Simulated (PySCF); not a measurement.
**C4H5NO: core ionisation energies**

Species: C4H5NO.
SMILES with atom numbers: `[NH2:1][c:2]1[cH:3][cH:4][o:5][cH:6]1`

Computed, not measured: delta-SCF UKS SCAN, pcX-2 on the ionised atom, pcseg-1 elsewhere, spin-free X2C (PySCF). Each binding energy is the total energy of the core-ionised species, with the hole localised on one atom, minus that of the ground state; both are solved self-consistently, so orbital relaxation is included.

Problem. Give the core binding energies atom by atom.

Solution. 
```tsv
atom(s)	environment	level	binding energy (eV)	above the level's lowest (eV)	count
N1	aniline-type nitrogen	N 1s	405.62	0.00	1
C2	aromatic carbon bearing nitrogen	C 1s	291.35	+1.18	1
C3	aromatic CH carbon	C 1s	290.17	0.00	1
C4	aromatic CH next to a ring oxygen	C 1s	291.39	+1.22	1
O5	furan-type oxygen	O 1s	539.67	0.00	1
C6	aromatic CH next to a ring oxygen	C 1s	290.86	+0.69	1
```

The listed C 1s values span 1.22 eV, from C3 (bonded to 2 C (aromatic in the SMILES) and H) to C4 (bonded to O (aromatic in the SMILES), C (aromatic in the SMILES) and H). The widest gap between neighbouring values is 0.69 eV, between 290.17 and 290.86 eV. Summing the Pauling electronegativity differences to the bonded atoms, each weighted by its formal bond order, gives -0.35 for the lowest site and +0.99 for the highest; no listed site has a larger sum than the highest. The values 291.35 and 291.39 eV lie too close for their order to be trusted.

Problem. Which effective nuclear charge Zeff reproduces each element's mean 1s value in the hydrogen-like formula E = 13.606 eV × Zeff²?

Solution. C (Z = 6): mean 290.9 eV, Zeff = 4.62, Z − Zeff = 1.38; N (Z = 7): mean 405.6 eV, Zeff = 5.46, Z − Zeff = 1.54; O (Z = 8): mean 539.7 eV, Zeff = 6.30, Z − Zeff = 1.70. Means run over the listed sites, weighted by atom count.

Problem. Express the binding energy of C 1s of C6 in atomic units and per mole.

Solution. 290.86 eV = 10.6889 Eh = 28064 kJ/mol.

Geometry: GFN2-xTB; no solvent, vibrations or thermal averaging.

Shape of the structure used: `[NH2:1][c:2]1[cH:3][cH:4][o:5][cH:6]1`: H–N1–C2–C3 -161°, H–N1–C2–C3 -30°.

Run time: the PySCF run behind this (11 atoms in its input) needed 34 s of wall time on one thread of Intel Xeon Platinum 8375C, with a peak memory of 0.58 GiB. The host was shared, so the time is rough.
